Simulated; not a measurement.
The input, for the program:

```yaml
crystal:
  periodic: [false, false, false]
  atoms:
    - {symbol: As, position_ang: [0.000000, 0.000000, 0.000000]}
    - {symbol: Na, position_ang: [0.000000, 0.000000, 2.734300]}
basis:
  gaussian: {orbitals: cc-pVDZ}
total_charge: 1
magnetization: {spin_polarized: true, initial_magnetization: 1}
hamiltonian: {xc: {name: revPBE}}
```

```sh
$ dft run in.yaml --threads 1 --pin off --events-out ev --progress --plain --max-ram 2393MiB
```

The program prints:

```
496 factors; integrals over basis functions are off by at most 3.1e-4 eV
mean field evaluation 1: about -65241.0174 eV, gradient 1.1e1 eV
mean field evaluation 2: about -65240.5515 eV, gradient 9.4e0 eV
mean field evaluation 4: about -65242.6801 eV, gradient 2.9e0 eV
mean field evaluation 8: about -65242.7629 eV, gradient 2.1e-1 eV
mean field evaluation 16: about -65242.7633 eV, gradient 9.1e-5 eV
mean field evaluation 32: about -65242.3277 eV, gradient 4.3e-2 eV
mean field evaluation 64: about -65242.7554 eV, gradient 1.7e-6 eV
mean field evaluation 96: about -65242.7805 eV, gradient 2.7e-1 eV
mean field evaluation 128: about -65242.6967 eV, gradient 5.3e0 eV
mean field -65242.87252980 eV, -2397.6313422629 hartree, gradient 1.1e-5 eV, S^2 1.671409; 15 other end points of the search recorded, 0 dependent functions left out
reference -65242.87260689 eV, -2397.6313450957 hartree; 22, 21 occupied and 23, 24 virtual orbitals, 496 factors
Total energy: -65242.87260689 eV, -2397.6313450957 hartree
```

Ran on 1 thread of AMD EPYC 7B13, shared host: 9 s wall, 0.17 GiB peak host memory.
